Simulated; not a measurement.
Input file for the program: FCI/cc-pVDZ on HF, a point of a bond scan (R = 0.832 Å).

Input:
```yaml
crystal:
  periodic: [false, false, false]
  atoms:
    - {symbol: F, position_ang: [-0.00000000, -0.00000000, -0.09245145]}
    - {symbol: H, position_ang: [0.00000000, 0.00000000, 0.73961160]}
basis:
  gaussian:
    orbitals: cc-pVDZ
magnetization: {spin_polarized: false}
correlation: {method: fci, electrons: outside_noble_gas}
```

The head of its log:

```
WARN dft: RAYON_NUM_THREADS=1 ignored (pool sized by the plan → 1); use --threads N
Functional definition: HF
integrals: 0.00 GiB planned
275 factors; integrals over basis functions are off by at most 1.5e-7 eV
mean field: 0.04 GiB planned
mean field evaluation 1: about -2720.6741 eV, gradient 2.3e1 eV
mean field evaluation 2: about -2720.6745 eV, gradient 2.3e1 eV
mean field evaluation 4: about -2721.4726 eV, gradient 1.1e0 eV
mean field evaluation 8: about -2721.4755 eV, gradient 2.0e-4 eV
mean field -2721.47551054 eV, -100.0123803301 hartree, gradient 2.5e-6 eV, S^2 0.000000; 0 other end points of the search recorded, 0 dependent functions left out
1 core orbitals not correlated
reference -2721.47551054 eV, -100.0123803301 hartree; 4, 4 occupied and 14, 14 virtual orbitals, 275 factors
```

Task: What total energy does the run end on?

Result: -100.2178 hartree.
